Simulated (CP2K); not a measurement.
**C3H6O2 (ethyl formate): a chain of runs**

Wanted: a structure relaxation (PM6-FM), then a short trajectory (PM6-FM) of C3H6O2 (ethyl formate). 

The results are computed with CP2K 2026.2.

1 further run of the same task is left out (set aside as unsound or not needed).

## 1. Starting point

C3H6O2 has 11 atoms, charge 0, and is taken as a singlet. As SMILES, `CCOC=O`. Geometry: relaxed at PBE0-D4/def2-TZVP. This is one conformer, not always the lowest. The run starts from this shape.

Bond lengths: C1–C2 1.508 Å, C2–O3 1.438 Å, O3–C4 1.329 Å, C4–O5 1.197 Å, C1–H6 1.092 Å, C1–H7 1.091 Å, C1–H8 1.092 Å, C2–H9 1.091 Å, C2–H10 1.090 Å, C4–H11 1.100 Å. Some angles: C1–C2–O3 111.3°, C2–O3–C4 116.4°, O3–C4–O5 126.3°, C1–C2–H9 111.3°, C1–C2–H10 111.5°, O3–C2–H9 108.7°, O3–C2–H10 104.4°, C2–C1–H6 109.6°, C2–C1–H7 110.8°, C2–C1–H8 110.9°.

## 2. A structure relaxation at PM6-FM (run 1)

calc.inp reads:

```
&global
   project_name calc
   run_type GEO_OPT
   print_level LOW
&end
&motion
   &geo_opt
      optimizer BFGS
      max_iter 100
      max_force 4.5E-04
      rms_force 3.0E-04
   &end
   &print
      &trajectory
         &each
            geo_opt 1
         &end
      &end
      &forces ON
         &each
            geo_opt 1
         &end
      &end
      &restart OFF
      &end
      &restart_history OFF
      &end
   &end
&end
&force_eval
   method QUICKSTEP
   &dft
      charge 0
      multiplicity 1
      &qs
         method PM6-FM
         eps_default 1.0E-10
         &se
            &coulomb
               cutoff [angstrom] 50
               rc_range [angstrom] 0
            &end
            &exchange
               cutoff [angstrom] 50
               rc_range [angstrom] 0
            &end
         &end
      &end
      &poisson
         periodic NONE
         poisson_solver ANALYTIC
      &end
      &scf
         scf_guess ATOMIC
         eps_scf 1.0E-06
         max_scf 100
         added_mos 8
         &diagonalization
            algorithm STANDARD
         &end
         &mixing
            method DIRECT_P_MIXING
            alpha 0.4
         &end
      &end
      &print
         &moments
            periodic F
            reference COM
            max_moment 1
         &end
         &mulliken OFF
         &end
         &hirshfeld OFF
         &end
      &end
   &end
   &subsys
      &cell
         abc [angstrom] 18.6 19.1 21
         periodic NONE
      &end
      &coord
         UNIT bohr
         C     -0.5659730    -0.9919172     2.3288985
         C      0.3038680     1.2549671     0.8054013
         O     -0.9272886     1.3445401    -1.6157158
         C      0.1082813    -0.0279679    -3.4470494
         O      1.9621026    -1.3118479    -3.2748954
         H      0.2959311    -0.9346585     4.2038847
         H     -0.0088817    -2.7550317     1.4184284
         H     -2.6159479    -0.9737759     2.5592561
         H      2.3442053     1.2137711     0.5102261
         H     -0.2167516     3.0303648     1.7117139
         H     -1.0094917     0.2023897    -5.1846526
      &end
      &topology
         &center_coordinates
         &end
      &end
   &end
&end
```

Run with:

```bash
$ OMP_NUM_THREADS=1 cp2k.psmp calc.inp > calc.out
```

Output:

```text
CP2K| version string:                                       CP2K version 2026.2
 CP2K| Input file name                                                  calc.inp

 GLOBAL| Basis set file name                                           BASIS_SET
 GLOBAL| Potential file name                                           POTENTIAL
 GLOBAL| Coordinate file name                                      __STD_INPUT__
 GLOBAL| Method name                                                        CP2K
 GLOBAL| Project name                                                       calc
 GLOBAL| Run type                                                        GEO_OPT
 GLOBAL| FFT library                                                       FFTW3
 GLOBAL| Diagonalization library                                       ScaLAPACK
 GLOBAL| Global print level                                                  LOW
 GLOBAL| Total number of message passing processes                             1
 GLOBAL| Number of threads for this process                                    1
 GLOBAL| CPU model name           Intel(R) Xeon(R) Platinum 8259CL CPU @ 2.50GHz

 GENERATE|  Preliminary Number of Bonds generated:                             0
 GENERATE|  Achieved consistency in connectivity generation.

                                   2008 - 2015

 SEMIEMPIRICAL|                             Coulomb Integral cutoff/taper values
 SEMIEMPIRICAL| Cutoff [a.u.]                                             94.486
 SEMIEMPIRICAL| Taper  [a.u.]                                             94.486
 SEMIEMPIRICAL| Range  [a.u.]                                              0.000

 SEMIEMPIRICAL|                            Exchange Integral cutoff/taper values
 SEMIEMPIRICAL| Cutoff [a.u.]                                             94.486
 SEMIEMPIRICAL| Taper  [a.u.]                                             94.486
 SEMIEMPIRICAL| Range  [a.u.]                                              0.000

 TOTAL NUMBERS AND MAXIMUM NUMBERS

  Total number of            - Atomic kinds:                                   3
                             - Atoms:                                         11
                             - Shell sets:                                    16
                             - Shells:                                        16
                             - Primitive Cartesian functions:                 96
                             - Cartesian basis functions:                     26
                             - Spherical basis functions:                     26

  Maximum angular momentum of the orbital basis functions:                     1

 SCF PARAMETERS         Density guess:                                    ATOMIC
                        --------------------------------------------------------
                        max_scf:                                             100
                        max_scf_history:                                       0
                        max_diis:                                              4
                        --------------------------------------------------------
                        eps_scf:                                        1.00E-06
                        eps_scf_history:                                0.00E+00
                        eps_diis:                                       1.00E-01
                        eps_eigval:                                     1.00E-05
                        --------------------------------------------------------
                        level_shift [a.u.]:                             0.000000
                        added MOs                                         8    0
                        --------------------------------------------------------
                        Mixing method:                           DIRECT_P_MIXING
                        --------------------------------------------------------
                        No outer SCF

 BFGS| Use rational function optimization for step estimation:                NO
 BFGS| Use model Hessian for initial guess:                                  YES
 BFGS| Restart Hessian:                                                       NO
 BFGS| Trust radius:                                                       0.472

 *******************************************************************************
 ***                     STARTING GEOMETRY OPTIMIZATION                      ***
 ***                                   BFGS                                  ***
 *******************************************************************************

 Extrapolation method: initial_guess

 Number of electrons:                                                         30
 Number of occupied orbitals:                                                 15
 Number of molecular orbitals:                                                23

 Number of orbital functions:                                                 26
 Number of independent orbital functions:                                     26

 SCF WAVEFUNCTION OPTIMIZATION

[... 27 lines left out ...]
  Total energy [eV]:                                         -953.83628429626617
[... 64 lines left out ...]
 SE_DIPOLE| Moment [Debye]          1.63992080      -1.39382708      -1.31492010
[... 71 lines left out ...]
  Total energy [eV]:                                         -954.57792645514360
[... 36 lines left out ...]
 OPT| Convergence limit for RMS gradient                            0.0003000000
[... 68 lines left out ...]
 OPT| Convergence limit for RMS step size                           0.0015000000
[... 56 lines left out ...]
 SE_DIPOLE| Derivative [a.u.]       0.00000000       0.00000000       0.00000000
[... 72 lines left out ...]
  Heat of formation [kcal/mol]:                              -175.26951607155951
[... 34 lines left out ...]
 OPT| RMS gradient is converged                                               NO
[... 68 lines left out ...]
 OPT| RMS step size is converged                                              NO
[... 62 lines left out ...]
 OPT| Total energy [hartree]                                      -35.0829729304
[... 66 lines left out ...]
 SE_DIPOLE| Dipole type                                             non-periodic
[... 51 lines left out ...]
  Step     Update method      Time    Convergence         Total energy    Change
[... 52 lines left out ...]
 OPT| Convergence limit for maximum gradient                        0.0004500000
[... 67 lines left out ...]
 OPT| Convergence limit for maximum step size                       0.0030000000
[... 57 lines left out ...]
 SE_DIPOLE| Moment [a.u.]           0.64599339      -0.67210216      -0.60311727
[... 63 lines left out ...]
  *** SCF run converged in    10 steps ***
[... 40 lines left out ...]
 OPT| Maximum gradient is converged                                           NO
[... 68 lines left out ...]
 OPT| Maximum step size is converged                                          NO
[... 58 lines left out ...]
 SE_DIPOLE| Moment [Debye]          1.47340032      -1.87284337      -1.47186924
[... 69 lines left out ...]
  Total energy [eV]:                                         -954.66872341813655
[... 36 lines left out ...]
 OPT| Convergence limit for RMS gradient                            0.0003000000
[... 68 lines left out ...]
 OPT| Convergence limit for RMS step size                           0.0015000000
[... 55 lines left out ...]
 SE_DIPOLE| Derivative [a.u.]       0.00000000       0.00000000       0.00000000
[... 48 lines left out ...]
 OPT| Convergence limit for maximum gradient                        0.0004500000
[... 70 lines left out ...]
 OPT| Convergence limit for maximum step size                       0.0030000000
[... 60 lines left out ...]
 SE_DIPOLE| Moment [a.u.]           0.19619124      -0.97896943      -0.24814199
[... 66 lines left out ...]
  *** SCF run converged in    13 steps ***
[... 40 lines left out ...]
 OPT| Maximum gradient is converged                                           NO
[... 71 lines left out ...]
 OPT| Maximum step size is converged                                          NO
[... 61 lines left out ...]
 SE_DIPOLE| Moment [Debye]          0.38932056      -2.56677160      -0.52379091
[... 74 lines left out ...]
  Total energy [eV]:                                         -954.70835333578907
[... 36 lines left out ...]
 OPT| Convergence limit for RMS gradient                            0.0003000000
[... 73 lines left out ...]
 OPT| Convergence limit for RMS step size                           0.0015000000
[... 58 lines left out ...]
 SE_DIPOLE| Derivative [a.u.]       0.00000000       0.00000000       0.00000000
[... 75 lines left out ...]
  Heat of formation [kcal/mol]:                              -176.96708990311089
[... 34 lines left out ...]
 OPT| RMS gradient is converged                                               NO
[... 72 lines left out ...]
 OPT| RMS step size is converged                                              NO
[... 63 lines left out ...]
 OPT| Total energy [hartree]                                      -35.0851170628
[... 67 lines left out ...]
 SE_DIPOLE| Dipole type                                             non-periodic
[... 51 lines left out ...]
  Step     Update method      Time    Convergence         Total energy    Change
[... 53 lines left out ...]
 OPT| Convergence limit for maximum gradient                        0.0004500000
[... 68 lines left out ...]
 OPT| Convergence limit for maximum step size                       0.0030000000
[... 57 lines left out ...]
 SE_DIPOLE| Moment [a.u.]           0.24195181      -0.93051019      -0.23021397
[... 64 lines left out ...]
  *** SCF run converged in    11 steps ***
[... 6 lines left out ...]
  Total energy [eV]:                                         -954.71670624579940

  Atomic reference energy [eV]:                               947.03859679898017
  Heat of formation [kcal/mol]:                              -177.06142418547324

 SE_DIPOLE| Dipole type                                             non-periodic
 SE_DIPOLE| Moment [a.u.]           0.24112683      -0.93047724      -0.22915050
 SE_DIPOLE| Moment [Debye]          0.61288320      -2.36503700      -0.58244242
 SE_DIPOLE| Derivative [a.u.]       0.00000000       0.00000000       0.00000000

 ENERGY| Total FORCE_EVAL ( QS ) energy [hartree]            -35.085194905137890

 OPT| **************************************************************************
 OPT| Step number                                                             48
 OPT| Optimization method                                                   BFGS
 OPT| Total energy [hartree]                                      -35.0851949051
 OPT| Effective energy change [hartree]                            -0.0000004384
 OPT| Predicted energy change [hartree]                            -0.0000003069
 OPT| Scaling factor                                                0.0000000000
 OPT| Step size                                                     0.0029821317
 OPT| Trust radius                                                  0.4724315332
 OPT| Decrease in energy                                                     YES
 OPT| Used time [s]                                                        0.036
 OPT|
 OPT| Maximum step size                                             0.0029821317
 OPT| Convergence limit for maximum step size                       0.0030000000
 OPT| Maximum step size is converged                                         YES
 OPT|
 OPT| RMS step size                                                 0.0011015204
 OPT| Convergence limit for RMS step size                           0.0015000000
 OPT| RMS step size is converged                                             YES
 OPT|
 OPT| Maximum gradient                                              0.0001533621
 OPT| Convergence limit for maximum gradient                        0.0004500000
 OPT| Maximum gradient is converged                                          YES
 OPT|
 OPT| RMS gradient                                                  0.0000543320
 OPT| Convergence limit for RMS gradient                            0.0003000000
 OPT| RMS gradient is converged                                              YES
 OPT| **************************************************************************
 OPT| Estimated peak process memory after this step [MiB]                    188

 *******************************************************************************
 ***                    GEOMETRY OPTIMIZATION COMPLETED                      ***
 *******************************************************************************

 write_final_structure: Optimization converged, writing XYZ file gladly:
  calc-FINAL-1_48.xyz

 write_final_structure: Optimization converged, writing CIF file gladly:
  calc-FINAL-1_48.cif

 write_final_structure: Done!

                    Reevaluating energy at the minimum

 Extrapolation method: ASPC

 Number of electrons:                                                         30
 Number of occupied orbitals:                                                 15
 Number of molecular orbitals:                                                23

 Number of orbital functions:                                                 26
 Number of independent orbital functions:                                     26

 SCF WAVEFUNCTION OPTIMIZATION

  Step     Update method      Time    Convergence         Total energy    Change
  ------------------------------------------------------------------------------
     1 P_Mix/Diag. 0.40E+00    0.0     0.00405724       -35.0851439648 -3.51E+01
     2 P_Mix/Diag. 0.40E+00    0.0     0.00319201       -35.0851576535 -1.37E-05
     3 DIIS/Diag.  0.50E-03    0.0     0.00455333       -35.0851685051 -1.09E-05
     4 DIIS/Diag.  0.80E-04    0.0     0.00013784       -35.0851948514 -2.63E-05
     5 DIIS/Diag.  0.15E-03    0.0     0.00009494       -35.0851947307  1.21E-07
     6 DIIS/Diag.  0.10E-03    0.0     0.00020996       -35.0851948218 -9.11E-08
     7 DIIS/Diag.  0.15E-05    0.0     0.00000322       -35.0851949051 -8.33E-08
     8 DIIS/Diag.  0.79E-06    0.0     0.00000372       -35.0851949051 -1.87E-11
     9 DIIS/Diag.  0.12E-06    0.0     0.00000028       -35.0851949051 -8.53E-12

  *** SCF run converged in     9 steps ***

  Core-core repulsion energy [eV]:                           2387.31513043896348
  Core Hamiltonian energy [eV]:                             -1555.89515074108385
  Two-electron integral energy [eV]:                        -3572.27337188734600
  Electronic energy [eV]:                                   -3342.03183668475685

  Total energy [eV]:                                         -954.71670624579360

  Atomic reference energy [eV]:                               947.03859679898017
  Heat of formation [kcal/mol]:                              -177.06142418533949

 SE_DIPOLE| Dipole type                                             non-periodic
 SE_DIPOLE| Moment [a.u.]           0.24112692      -0.93047698      -0.22915008
 SE_DIPOLE| Moment [Debye]          0.61288344      -2.36503635      -0.58244135
 SE_DIPOLE| Derivative [a.u.]       0.00000000       0.00000000       0.00000000

 ENERGY| Total FORCE_EVAL ( QS ) energy [hartree]            -35.085194905137641

 MEMORY| Estimated peak process memory [MiB]                                 189

 -------------------------------------------------------------------------------
 -                                                                             -
 -                                T I M I N G                                  -
 -                                                                             -
 -------------------------------------------------------------------------------
 SUBROUTINE                       CALLS  ASD         SELF TIME        TOTAL TIME
                                MAXIMUM       AVERAGE  MAXIMUM  AVERAGE  MAXIMUM
 CP2K                                 1  1.0    0.008    0.008    2.426    2.426
 cp_geo_opt                           1  2.0    0.000    0.000    2.405    2.405
 geoopt_bfgs                          1  3.0    0.013    0.013    2.405    2.405
 cp_eval_at                          50  4.0    0.009    0.009    2.326    2.326
 qs_forces                           49  5.0    0.005    0.005    2.287    2.287
 qs_energies                         50  6.0    0.003    0.003    2.136    2.136
 scf_env_do_scf                      50  7.0    0.002    0.002    1.939    1.939
 scf_env_do_scf_inner_loop          587  8.0    0.043    0.043    1.936    1.936
 qs_scf_new_mos                     587  9.0    0.010    0.010    1.408    1.408
 calculate_dm_sparse                636 10.0    0.006    0.006    0.862    0.862
 cp_dbcsr_plus_fm_fm_t              636 11.0    0.011    0.011    0.853    0.853
 dbcsr_multiply_generic             636 12.0    0.034    0.034    0.620    0.620
 rebuild_ks_matrix                  636  9.8    0.002    0.002    0.457    0.457
 build_se_fock_matrix               636 10.8    0.011    0.011    0.455    0.455
 qs_ks_update_qs_env                587  9.0    0.004    0.004    0.396    0.396
 -------------------------------------------------------------------------------

 -------------------------------------------------------------------------------
```

Run time: 4.2 s. Hardware: 1 thread of Intel Xeon Platinum 8259CL at 2.50GHz (Skylake/Cascade Lake), shared host; peak memory 0.19 GiB.

Step by step:

```
step  energy from the first frame kept (eV)  largest force (eV/Å)
   1                                 0.0000                2.6984
   3                                -0.2111                0.4329
   5                                -0.2391                0.3089
   7                                -0.2564                0.2175
   9                                -0.2622                0.0725
  11                                -0.2637                0.0606
  13                                -0.2662                0.1468
  15                                -0.2688                0.1170
  17                                -0.2720                0.1975
  19                                -0.2270                2.6905
  21                                -0.2816                0.1708
  23                                -0.2857                0.1588
  25                                -0.2843                0.8339
  27                                -0.2900                0.0658
  29                                -0.2916                0.1595
  31                                -0.2955                0.4432
  33                                -0.3000                0.2058
  35                                -0.3040                0.3060
  37                                -0.2645                1.6360
  39                                -0.3100                0.1533
  41                                -0.3127                0.0651
  43                                -0.3147                0.1769
  45                                -0.3162                0.0449
  47                                -0.3168                0.0178
  49                                -0.3168                0.0108
```

After the run. Bond lengths: C1–C2 1.511 Å, C2–O3 1.441 Å, O3–C4 1.380 Å, C4–O5 1.266 Å, C1–H6 1.112 Å, C1–H7 1.169 Å, C1–H8 1.114 Å, C2–H9 1.139 Å, C2–H10 1.141 Å, C4–H11 1.162 Å. Some angles: C1–C2–O3 117.2°, C2–O3–C4 118.8°, O3–C4–O5 136.8°, C1–C2–H9 109.2°, C1–C2–H10 110.9°, O3–C2–H9 107.9°, O3–C2–H10 101.9°, C2–C1–H6 112.1°, C2–C1–H7 107.4°, C2–C1–H8 112.1°.

(Continued in part 2 of 2.)
